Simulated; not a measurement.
in.yaml

```yaml
crystal:
  periodic: [false, false, false]
  atoms:
    - {symbol: N, position_ang: [-0.136074, 0.000000, 0.665268]}
    - {symbol: C, position_ang: [0.113118, 0.000000, -0.676644]}
    - {symbol: H, position_ang: [0.707513, 0.000000, 1.248296]}
    - {symbol: H, position_ang: [-0.082257, 0.926855, -1.215074]}
    - {symbol: H, position_ang: [-0.082257, -0.926855, -1.215074]}
basis:
  gaussian: {orbitals: "6-31++G**", point_charges: [{charge: 1.00, position_ang: [3.935, -0.122, -0.444]}]}
magnetization: {spin_polarized: true, initial_magnetization: 4}
correlation: {method: ccsd, electrons: all}
```

```sh
$ dft run in.yaml --threads 1 --pin off --events-out ev --progress --plain --max-ram 2393MiB
```

The program prints:

```
519 factors; integrals over basis functions are off by at most 1.0e-3 eV
mean field evaluation 1: about -2549.6352 eV, gradient 1.5e1 eV
mean field evaluation 2: about -2549.6364 eV, gradient 1.5e1 eV
mean field evaluation 4: about -2551.6981 eV, gradient 2.5e0 eV
mean field evaluation 8: about -2551.8097 eV, gradient 6.8e-2 eV
mean field evaluation 16: about -2551.3601 eV, gradient 5.1e0 eV
mean field evaluation 32: about -2549.5752 eV, gradient 1.5e-3 eV
mean field evaluation 64: about -2548.4020 eV, gradient 4.5e-1 eV
mean field -2551.80960620 eV, -93.7772733492 hartree, gradient 1.1e-6 eV, S^2 6.013527; 2 other end points of the search recorded, 0 dependent functions left out
determinant -2551.80960620 eV, -93.7772733492 hartree, with singles and doubles -2558.85217836 eV, -94.0360831023 hartree
determinant -2549.57524614 eV, -93.6951621315 hartree, with singles and doubles -2556.70974464 eV, -93.9573501155 hartree
determinant -2548.38878288 eV, -93.6515604109 hartree, with singles and doubles -2555.49852722 eV, -93.9128386964 hartree
reference -2551.80960620 eV, -93.7772733492 hartree; 10, 6 occupied and 46, 50 virtual orbitals, 519 factors
second order -6.12327414 eV of doubles, -0.00000000 eV of singles
cycle   1  -7.03423448 eV  change   -4.2e-1 eV  update   2.1e-2
cycle   2  -7.05128741 eV  change   -1.7e-2 eV  update   7.9e-3
cycle   3  -7.05646703 eV  change   -5.2e-3 eV  update   3.4e-3
cycle   4  -7.05737868 eV  change   -9.1e-4 eV  update   1.3e-3
cycle   5  -7.05779485 eV  change   -4.2e-4 eV  update   5.1e-4
cycle   6  -7.05799621 eV  change   -2.0e-4 eV  update   2.4e-4
cycle   7  -7.05805038 eV  change   -5.4e-5 eV  update   1.2e-4
cycle   8  -7.05805086 eV  change   -4.8e-7 eV  update   6.9e-5
cycle   9  -7.05804942 eV  change    1.4e-6 eV  update   3.0e-5
cycle  10  -7.05804833 eV  change    1.1e-6 eV  update   1.2e-5
Total energy: -2558.86765453 eV, -94.0366518410 hartree
```

Ran on 1 thread of Arm Neoverse V2, shared host: 3.2 s wall, 0.2 GiB peak host memory.
